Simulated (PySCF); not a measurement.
# doublet [C2H4F2]− at 6 levels

Aim: a comparison of 6 runs (UHF/STO-3G, UHF/3-21G, UB3LYP/6-31G*, U-wB97M-V/def2-SVPD, UB2PLYP/def2-SVPD, USCS-MP2/def2-SVPD) of doublet [C2H4F2]−. The job is set up through a Python script.

The results are computed with PySCF 2.14.0.

1 further run of the same task is left out (set aside as unsound or not needed).

**1. Starting point**

The species is [C2H4F2]− (8 atoms), meant as a doublet with charge -1. SMILES of the parent species: `FCCF`. Geometry: relaxed at PBE0-D4/def2-TZVP. This is one conformer, not always the lowest. That shape belongs to the parent species and isn't relaxed for this state.

Bond lengths: F1–C2 1.378 Å, C2–C3 1.498 Å, C3–F4 1.378 Å, C2–H5 1.094 Å, C2–H6 1.095 Å, C3–H7 1.095 Å, C3–H8 1.094 Å. Some angles: F1–C2–C3 110.9°, C2–C3–F4 110.9°, F1–C2–H5 108.2°, F1–C2–H6 108.3°, C3–C2–H5 110.5°, C3–C2–H6 109.4°, C2–C3–H7 109.4°, C2–C3–H8 110.5°, F4–C3–H7 108.3°, F4–C3–H8 108.2°.

**2. A single-point energy at UHF/STO-3G (run 1)**

calc.py reads:

```python
from pyscf import gto

mol = gto.Mole()
mol.atom = '''
F   -1.312370   0.775570   0.874010
C   -0.115750   0.716060   0.193200
C    0.217900  -0.696080  -0.177380
F   -0.618130  -1.153280  -1.172850
H   -0.201180   1.337840  -0.702830
H    0.670250   1.117960   0.841860
H    1.248900  -0.742470  -0.544780
H    0.110390  -1.355610   0.688780
'''
mol.max_memory = 1860
mol.basis = 'sto-3g'
mol.charge = -1
mol.verbose = 3
mol.spin = 1
mol.build()

mf = mol.UHF()
mf.conv_tol = 1e-10
mf.kernel()
if not mf.converged:
    mf = mf.newton().run(mf.mo_coeff, mf.mo_occ)

energy = mf.e_tot
print('E = %.10f Eh' % energy)
```

On the command line:

```sh
$ OMP_NUM_THREADS=1 python calc.py
```

What it wrote:

```text
converged SCF energy = -272.682137759859  <S^2> = 0.76049061  2S+1 = 2.0104632
E = -272.6821377599 Eh
```

Wall time 0.91 s (1 thread of Arm Neoverse V1, shared host); peak memory 0.12 GiB.

**3. The energy at UHF/3-21G (run 2)**

calc.py reads:

```python
from pyscf import gto

mol = gto.M(
    atom='''
F     -2.480020     1.465615     1.651640
C     -0.218736     1.353157     0.365095
C      0.411771    -1.315401    -0.335200
F     -1.168096    -2.179383    -2.216365
H     -0.380175     2.528151    -1.328156
H      1.266589     2.112638     1.590885
H      2.360079    -1.403065    -1.029485
H      0.208607    -2.561732     1.301606
''',
    basis='3-21g',
    max_memory=1860,
    verbose=3,
    spin=1,
    unit='bohr',
    charge=-1,
)

hf = mol.UHF()
hf.conv_tol = 1e-10
hf.kernel()
if not hf.converged:
    hf = hf.newton().run(hf.mo_coeff, hf.mo_occ)

energy = hf.e_tot
print(f'total energy: {energy:.8f} hartree')
```

On the command line:

```sh
$ OMP_NUM_THREADS=1 python calc.py
```

What it wrote:

```text
converged SCF energy = -275.169138921191  <S^2> = 0.75611293  2S+1 = 2.0061036
total energy: -275.16913892 hartree
```

Wall time 1 s (1 thread of Arm Neoverse V1, shared host); peak memory 0.12 GiB.

Runs 3 to 5 aren't shown in full; the table further down has their settings and results.

**4. The energy at USCS-MP2/def2-SVPD (run 6)**

run.py reads:

```python
from pyscf import gto, scf, mp

molecule = gto.M(
    atom='''
F     -1.312370     0.775570     0.874010
C     -0.115750     0.716060     0.193200
C      0.217900    -0.696080    -0.177380
F     -0.618130    -1.153280    -1.172850
H     -0.201180     1.337840    -0.702830
H      0.670250     1.117960     0.841860
H      1.248900    -0.742470    -0.544780
H      0.110390    -1.355610     0.688780
''',
    basis='def2-svpd',
    verbose=4,
    max_memory=1860,
    charge=-1,
    spin=1,
)

calc0 = scf.UHF(molecule)
calc0.conv_tol = 1e-10
calc0.kernel()
if not calc0.converged:
    calc0 = calc0.newton().run(calc0.mo_coeff, calc0.mo_occ)

pt = mp.MP2(calc0, frozen=4).run()
energy = calc0.e_tot + 1.2 * pt.e_corr_os + pt.e_corr_ss / 3
print('Final energy', energy)
```

On the command line:

```sh
$ OMP_NUM_THREADS=1 python run.py
```

What it wrote:

```text
PySCF version 2.14.0

[... 100 lines left out ...]
converged SCF energy = -276.637090598136  <S^2> = 0.75086661  2S+1 = 2.0008664
[... 1 line left out ...]
******** <class 'pyscf.mp.ump2.UMP2'> ********
nocc = (np.int64(14), np.int64(13)), nmo = (114, 114)
frozen orbitals 4
E(UMP2) = -277.329061378106  E_corr = -0.691970779970252
E(SCS-UMP2) = -277.311911558709  E_corr = -0.674820960572562
E_corr(same-spin) = -0.179473817759701
E_corr(oppo-spin) = -0.512496962210552
Final energy -277.3119115587085
```

Run time: 11 s. Hardware: 1 thread of Arm Neoverse V1, shared host; peak memory 0.41 GiB.

**5. All runs side by side**

| run | level | integration grid | nlc grid | energy (Eh) | HOMO energy (eV) | LUMO energy (eV) | ⟨S²⟩ | wall time |
| --- | --- | --- | --- | --- | --- | --- | --- | --- |
| 1 | UHF/STO-3G | – | – | -272.682138 | 13.28 | 22.85 | 0.760 | 0.91 s |
| 2 | UHF/3-21G | – | – | -275.169139 | 6.33 | 13.07 | 0.756 | 1 s |
| 3 | UB3LYP/6-31G* (spherical functions) | 5 | – | -278.096371 | 7.09 | 8.80 | 0.751 | 47 s |
| 4 | U-wB97M-V/def2-SVPD | 5 | 1 | -277.925230 | 2.19 | 6.00 | 0.750 | 5.8 min |
| 5 | UB2PLYP/def2-SVPD | 5 | – | -277.796415 | 2.91 | 5.38 | 0.750 | 91 s |
| 6 | USCS-MP2/def2-SVPD | – | – | -277.311912 | 2.41 | 6.62 | 0.751 | 11 s |

**6. Results**

| quantity | value |
| --- | --- |
| run 6: total energy | -277.31191 Eh |
| run 6: HOMO energy (Hartree–Fock orbitals) (highest over α and β) | 2.41 eV |
| run 6: LUMO energy (Hartree–Fock orbitals) (lowest over α and β) | 6.62 eV |
| run 6: correlation energy (4 core orbitals frozen) | -674.8 mEh |
| run 6: ⟨S²⟩ of the reference determinant | 0.751 |

In words: Totals of different functionals can't be ranked against each other. In runs 1, 2, 3, 4, 5, 6 the HOMO lies above zero, so the outermost electron may be held by the basis alone. In run 1 the basis is minimal, so the values are rough. All runs together took 8.3 min, the longest 5.8 min.
